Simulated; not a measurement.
Program: an electronic-structure code.

The input (input.yaml):

```yaml
crystal:
  periodic: [false, false, false]
  atoms:
    - { symbol: "N", position_ang: [-1.54077, 1.381522, 0.945118] }
    - { symbol: C, position_ang: [-0.75795, 0.536237, 0.535244] }
    - { symbol: C, position_ang: [-0.086094, -0.393769, -0.246425] }
    - { symbol: C, position_ang: [1.029794, -0.859622, -1.111975] }
    - { symbol: O, position_ang: [0.331417, -1.776046, -0.151857] }
    - { symbol: H, position_ang: [-0.816205, 3.740623, 5.136745] }
    - { symbol: H, position_ang: [1.458256, 0.663519, 2.575358] }
    - { symbol: H, position_ang: [-2.935666, -0.471437, -2.542106] }
    - { symbol: H, position_ang: [0.980753, -1.048835, -2.028333] }
    - { symbol: H, position_ang: [4.152788, 0.645131, 0.073927] }
magnetization:
  spin_polarized: true
basis:
  gaussian: { orbitals: STO-3G }
hamiltonian:
  xc: b3lyp
  dispersion: d4
md:
  timestep: 1.0
  n_steps: 25
  ensemble: nve
  temperature: 1500.0
  initial_velocities: maxwell_boltzmann
  seed: 256018
  temperature_schedule: [{ n_steps: 10, end_temperature: 100.0 }]
```

Command:

```bash
$ dft run input.yaml --threads 1 --pin off --max-ram 2048MiB --backend cpu --events-out ev --progress --plain --runs-dir out
```

Problem. Does this input run?

Solution. The program refused the input.

```
Error: invalid value for `md.temperature_schedule`: only applies to ensemble: nvt_langevin, nvt_nose_hoover or npt_langevin, whose set-point it moves — drop it or switch ensemble
```

Run time: the B3LYP-D4/STO-3G dynamics run behind this (10 atoms in its input) lasted 0.03 s of wall time on one thread of Arm Neoverse V1. The host was shared, so the time is rough. The program was a development build.
